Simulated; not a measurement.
Program: an electronic-structure code.

Input file:

```yaml
crystal:
  periodic: [false, false, false]
  atoms:
    - { symbol: Si, position_ang: [-0.221991, -0.318121, -0.12537] }
    - { symbol: H, position_ang: [-0.442033, -0.5173, 1.319984] }
    - { symbol: Cl, position_ang: [1.829784, -0.522293, -0.531622] }
    - { symbol: H, position_ang: [-0.677028, 0.997584, -0.609308] }
    - { symbol: H, position_ang: [-0.881732, -1.403776, -0.887881] }
    - { symbol: O, position_ang: [1.117071, 1.965876, 1.457212] }
    - { symbol: H, position_ang: [1.835648, 1.907501, 0.826526] }
    - { symbol: H, position_ang: [1.457982, 1.50923, 2.226461] }
basis:
  gaussian: { orbitals: cc-pVDZ }
hamiltonian:
  xc: { name: BHLYP }
neb:
  order_check: false
  images: 5
  f_tol: 0.05
  max_iterations: 8
  final_atoms:
    - { symbol: Si, position_ang: [0.342399, 0.00693196, -0.69439843] }
    - { symbol: H, position_ang: [-0.11053469, 1.69110719, 3.58231821] }
    - { symbol: Cl, position_ang: [1.68121723, 0.26275038, -2.26984527] }
    - { symbol: H, position_ang: [-0.85483711, 0.81792663, -0.96403042] }
    - { symbol: H, position_ang: [0.06781501, -1.44342304, -0.62070407] }
    - { symbol: O, position_ang: [0.98766398, 0.59450504, 0.7197691] }
    - { symbol: H, position_ang: [1.8034079, 0.20771981, 1.03511354] }
    - { symbol: H, position_ang: [0.10056968, 1.48118302, 2.88777934] }
  initial_path:
    images:
      - { positions_ang: [[-0.221991, -0.318121, -0.12537], [-0.442033, -0.5173, 1.319984], [1.829784, -0.522293, -0.531622], [-0.677028, 0.997584, -0.609308], [-0.881732, -1.403776, -0.887881], [1.117071, 1.965876, 1.457212], [1.835648, 1.907501, 0.826526], [1.457982, 1.50923, 2.226461]] }
      - { positions_ang: [[-0.14644152, -0.21539069, -0.08196605], [-0.30008428, -0.33418009, 1.48473422], [1.89361949, -0.35780032, -0.58142341], [-0.67656434, 1.05528971, -0.57845758], [-0.81420702, -1.33966928, -0.74575919], [1.0907511, 1.83354203, 1.17301404], [1.82643208, 1.69410167, 0.94590899], [1.1441955, 1.28280799, 2.05995096]] }
      - { positions_ang: [[-0.07089204, -0.11266039, -0.0385621], [-0.15813556, -0.15106017, 1.64948445], [1.95745498, -0.19330765, -0.63122482], [-0.67610069, 1.11299542, -0.54760715], [-0.74668204, -1.27556257, -0.60363738], [1.0644312, 1.70120805, 0.88881609], [1.81721616, 1.48070233, 1.06529198], [0.830409, 1.05638598, 1.89344093]] }
      - { positions_ang: [[0.00465743, -0.00993008, 0.00484185], [-0.01618684, 0.03205974, 1.81423467], [2.02129046, -0.02881497, -0.68102623], [-0.67563703, 1.17070112, -0.51675673], [-0.67915707, -1.21145585, -0.46151556], [1.0381113, 1.56887408, 0.60461813], [1.80800024, 1.267303, 1.18467497], [0.5166225, 0.82996397, 1.72693089]] }
      - { positions_ang: [[0.11723795, -0.0043094, -0.22823824], [-0.04763612, 0.58507556, 2.40359585], [1.90793272, 0.06837348, -1.21063258], [-0.73537039, 1.05310963, -0.66584796], [-0.43016638, -1.28877825, -0.5145784], [1.02129552, 1.2440844, 0.64300179], [1.80646946, 0.9141086, 1.13482116], [0.37793823, 1.04703699, 2.11388037]] }
      - { positions_ang: [[0.22981848, 0.00131128, -0.46131833], [-0.0790854, 1.13809137, 2.99295703], [1.79457498, 0.16556193, -1.74023893], [-0.79510375, 0.93551813, -0.81493919], [-0.18117568, -1.36610065, -0.56764123], [1.00447975, 0.91929472, 0.68138544], [1.80493868, 0.56091421, 1.08496735], [0.23925395, 1.26411, 2.50082986]] }
      - { positions_ang: [[0.342399, 0.00693196, -0.69439843], [-0.11053469, 1.69110719, 3.58231821], [1.68121723, 0.26275038, -2.26984527], [-0.85483711, 0.81792663, -0.96403042], [0.06781501, -1.44342304, -0.62070407], [0.98766398, 0.59450504, 0.7197691], [1.8034079, 0.20771981, 1.03511354], [0.10056968, 1.48118302, 2.88777934]] }
  spring: -5.0
```

Run as:

```bash
$ dft run input.yaml --threads 1 --pin off --max-ram 2048MiB --backend cpu --events-out ev --progress --plain --runs-dir out
```

Problem. What does the program answer?

Solution. The input was rejected before any iteration.

```
Error: invalid value for `neb.spring`: must be finite and > 0; got -5 eV/Å²
```

Run time: the BHLYP/cc-pVDZ path search behind this (8 atoms in its input) lasted 0.03 s of wall time on one thread of Intel Xeon 6975P-C (Granite Rapids). The host was shared with other jobs. The program was a development build.
